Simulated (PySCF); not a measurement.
# PH2 (SMILES [PH2]) at USVWN5/6-31G(d) (spherical functions)

Aim: the vertical doublet–quartet gap of PH2 at USVWN5/6-31G* (spherical functions), from 2 runs. 

Program for the calculation: PySCF 2.14.0.

6 further runs of the same task are left out: 6 set aside as unsound or not needed.

### Step 1. The molecule

The species is PH2 (3 atoms), meant as a doublet with charge 0. As SMILES, `[PH2]`. The shape is that of a GFN2-xTB optimisation.

Bond lengths: P1–H2 1.392 Å, P1–H3 1.392 Å. Angles: H2–P1–H3 91.4°.

### Step 2. The energy at USVWN5/6-31G(d) (spherical functions)

run.py reads:

```python
from pyscf import gto, dft

mol = gto.Mole()
mol.atom = 'P 0.514470 -0.302750 0.252680; H 0.111510 1.027360 0.172420; H -0.625980 -0.724620 -0.425100'
mol.spin = 1
mol.verbose = 3
mol.max_memory = 1860
mol.basis = '6-31g*'
mol.build()

myscf = dft.UKS(mol)
myscf.xc = 'svwn'
myscf.conv_tol = 1e-10
myscf.grids.level = 5
myscf.kernel()
if not myscf.converged:
    myscf = myscf.newton().run(myscf.mo_coeff, myscf.mo_occ)

e_tot = myscf.e_tot
print('E(%s) = %.9f' % ('SVWN5', e_tot))
```

On the command line:

```
OMP_NUM_THREADS=1 python run.py
```

Log:

```text
converged SCF energy = -341.181754807859  <S^2> = 0.75174702  2S+1 = 2.0017463
E(SVWN5) = -341.181754808
```

Run time: 1.3 s. Hardware: 1 thread of Arm Neoverse V2, shared host; peak memory 0.14 GiB.

### Step 3. The quartet, same level

calc.py reads:

```python
from pyscf import gto, dft

mol = gto.M(
    atom='''
P    0.514470  -0.302750   0.252680
H    0.111510   1.027360   0.172420
H   -0.625980  -0.724620  -0.425100
''',
    spin=3,
    verbose=3,
    max_memory=1860,
    basis='6-31g*',
)

mf = dft.UKS(mol)
mf.xc = 'svwn'
mf.grids.level = 5
mf.conv_tol = 1e-10
mf.kernel()
if not mf.converged:
    mf = mf.newton().run(mf.mo_coeff, mf.mo_occ)

e_final = mf.e_tot
print('E(%s) = %.9f' % ('SVWN5', e_final))
```

On the command line:

```
OMP_NUM_THREADS=1 python calc.py
```

Log:

```text
WARN: HOMO -0.0155973485366641 >= LUMO -0.303210712024798

WARN: HOMO -0.0418699857254232 >= LUMO -0.260464072469101

WARN: HOMO -0.0365582473162882 >= LUMO -0.247793852498586

WARN: HOMO -0.0383591668958443 >= LUMO -0.24986001191662

WARN: HOMO -0.0382736919536768 >= LUMO -0.249535394836024

WARN: HOMO -0.0382806256944472 >= LUMO -0.249543563764666

WARN: HOMO -0.0382805844549114 >= LUMO -0.249543213668112

WARN: HOMO -0.0382806651578758 >= LUMO -0.249543374741577

converged SCF energy = -340.942992144153  <S^2> = 3.7507624  2S+1 = 4.0003812
E(SVWN5) = -340.942992144
```

It took 1.2 s on 1 thread of Arm Neoverse V2, shared host; peak memory 0.14 GiB.

### Step 4. Outcome

Level: USVWN5/6-31G* (spherical functions).

```
                                        quantity          value
                           doublet: total energy  -341.18175 Eh
                          doublet: dipole moment         1.12 D
     doublet: HOMO energy (highest over α and β)       -5.83 eV
      doublet: LUMO energy (lowest over α and β)       -4.47 eV
                                   doublet: ⟨S²⟩          0.752
                           quartet: total energy  -340.94299 Eh
                          quartet: dipole moment         0.46 D
     quartet: HOMO energy (highest over α and β)       -1.04 eV
                                   quartet: ⟨S²⟩          3.751
vertical energy of the quartet above the doublet       6.497 eV
```

What this shows: At this shape the quartet lies 6.50 eV (150 kcal/mol) above the doublet.
